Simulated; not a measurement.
# C2H4O2: energies up the ladder

An exercise on one series of results from a longer session: the logs are not shown, and one member is left open.

Program: an electronic-structure code. Level of theory: the levels named in each step. These are calculated values, not measurements.

### Starting point

Bond lengths: O1–C2 1.201 Å, C2–C3 1.502 Å, C3–O4 1.395 Å, C2–H5 1.103 Å, C3–H6 1.101 Å, C3–H7 1.100 Å, O4–H8 0.972 Å. Angles: O1–C2–C3 122.5°, O1–C2–H5 122.6°, C3–C2–H5 114.9°, C2–C3–O4 112.0°, C2–C3–H6 108.4°, C2–C3–H7 108.5°, O4–C3–H6 110.1°, O4–C3–H7 110.1°, H6–C3–H7 107.6°, C3–O4–H8 106.9°.

Structure file:

```xyz
8

O     0.6518    1.1211    0.6397
C     0.9294    0.0203    0.2492
C    -0.0805   -0.8879   -0.3928
O    -1.3411   -0.2948   -0.4716
H     1.9455   -0.4013    0.3330
H    -0.1357   -1.8174    0.1944
H     0.2773   -1.1517   -1.3985
H    -1.2606    0.5924   -0.0838
```

The first run:

input.yaml reads:

```yaml
crystal:
  periodic: [false, false, false]
  atoms:
    - { symbol: O, position_ang: [0.63949828, 1.11385471, 0.6303416] }
    - { symbol: C, position_ang: [0.9221696, 0.01092238, 0.24275178] }
    - { symbol: C, position_ang: [-0.09468694, -0.88304367, -0.39458879] }
    - { symbol: O, position_ang: [-1.34351457, -0.28465579, -0.46857423] }
    - { symbol: H, position_ang: [1.94781043, -0.39319228, 0.33993182] }
    - { symbol: H, position_ang: [-0.12634021, -1.81768615, 0.18675144] }
    - { symbol: H, position_ang: [0.28311842, -1.15827427, -1.39158787] }
    - { symbol: H, position_ang: [-1.24195502, 0.59285505, -0.07546576] }
basis:
  gaussian: { orbitals: def2-TZVPP }
hamiltonian:
  xc: pbe0
  dispersion: d4
phonons: {}
```

The run is started by

```sh
dft run input.yaml --threads 4 --pin off --max-ram 10240MiB --backend cpu --events-out ev --progress --plain --runs-dir out
```

Steps of the session up to this table: Frequencies, PBE0-D4/def2-TZVPP; Single point, PBE-D4/def2-TZVPP; Single point, r2SCAN-D4/def2-TZVPP; Single point, B3LYP-D4/def2-TZVPP; Single point, wB97M-V/def2-TZVPP; Single point, B2PLYP/def2-TZVPP; Single point, LDA/def2-TZVPP; Single point, PBE0-D4/def2-SVP; Single point, PBE-D4/def2-SVP; Single point, CCSD(T)/def2-TZVPP; Single point, MP2/def2-QZVPP; The cation of multiplicity 2 at the same geometry, PBE0-D4/def2-TZVPP; The cation of multiplicity 2 at the same geometry, PBE-D4/def2-TZVPP; The cation of multiplicity 2 at the same geometry, r2SCAN-D4/def2-TZVPP; The cation of multiplicity 2 at the same geometry, B3LYP-D4/def2-TZVPP; The cation of multiplicity 2 at the same geometry, wB97M-V/def2-TZVPP; The cation of multiplicity 2 at the same geometry, B2PLYP/def2-TZVPP; The cation of multiplicity 2 at the same geometry, CCSD(T)/def2-TZVPP; The cation of multiplicity 2 at the same geometry, MP2/def2-QZVPP.

One table of the session follows, with a row left open; its other results are not shown here.

It belongs to the step «Vertical ionisation energy». 

| level | vertical ionisation energy (eV) |
| --- | --- |
| PBE-D4/def2-TZVPP | 10.193 |
| r2SCAN-D4/def2-TZVPP | ? |
| B3LYP-D4/def2-TZVPP | 10.675 |
| wB97M-V/def2-TZVPP | 10.778 |
| B2PLYP/def2-TZVPP | 10.832 |
| CCSD(T)/def2-TZVPP | 10.836 |
| MP2/def2-QZVPP | 11.441 |
| CCSD(T)/CBS | 11.017 |

**Question.** Estimate the row for r2SCAN-D4/def2-TZVPP.

The run gave: vertical ionisation energy (eV): 10.339. In the column «vertical ionisation energy (eV)» it lies between PBE-D4/def2-TZVPP (10.193) and B3LYP-D4/def2-TZVPP (10.675).

Cost: 19 of the runs behind this (inputs of 8 atoms) took 0.47 to 91 s of wall time each (median 4.5 s), on 4 threads of Arm Neoverse V2 or Intel Xeon at 2.7 GHz. For example: PBE-D4/def2-SVP single point, 0.47 s; LDA/def2-TZVPP single point, 0.74 s; B3LYP-D4/def2-TZVPP single point, 1.3 s; B2PLYP/def2-TZVPP single point, 2.1 s; MP2/def2-QZVPP single point, 9.7 s; PBE0-D4/def2-TZVPP vibrational analysis, 48 s. The times give a sense of scale, and aren't a controlled comparison. The hosts were shared with other jobs. The program was a development build.
